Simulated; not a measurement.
Compare A (`COC(=S)SC`) with its isomer B (`C[C@H]1O[C@H](S)S1`).

Program: an electronic-structure code. Geometries: PBE0-D4/def2-TZVP. ΔE: electronic, gas phase. CCSD(T)/CBS is the MP2 limit (def2-TZVPP, def2-QZVPP) plus CCSD(T) − MP2 in def2-TZVPP, frozen cores. DFT in def2-TZVPP. B3LYP here is the variant with VWN-RPA as its local correlation; programs differ in this. One conformer a species, not always the lowest.

Problem. Which is lower in electronic energy at CCSD(T)/CBS, and by how much? (An estimate is asked.)

Solution. Computed: A, by 39.9 kJ/mol.

Problem. Give E(B) − E(A) in kJ/mol with CCSD/def2-TZVPP, HF/def2-TZVPP, B2PLYP, MP2/def2-TZVPP, PBE0-D4, CCSD(T)/def2-TZVPP, B3LYP. (Estimate.)

Solution. The calculation gave: CCSD/def2-TZVPP 31.3, HF/def2-TZVPP 36.1, B2PLYP 56.0, MP2/def2-TZVPP 46.2, PBE0-D4 42.1, CCSD(T)/def2-TZVPP 38.8, B3LYP 58.9. None reverses the order clearly.

Largest T1 diagnostic: 0.016.

From PBE to PBE0 (25 % exact exchange), in def2-TZVPP and without D4, E(B) − E(A) moves by −14.1 kJ/mol.

Wall-clock times of runs on species here (12 atoms): PBE0-D4/def2-TZVPP single point (2 runs), 1.9 to 5.5 s each; PBE0-D4/def2-TZVP relaxation (2 runs), 12 to 26 s each. They ran on one NVIDIA H100 GPU, with 2 threads of AMD EPYC 7R13. The hosts and some GPUs were shared, so the times are rough. The program was a development build.
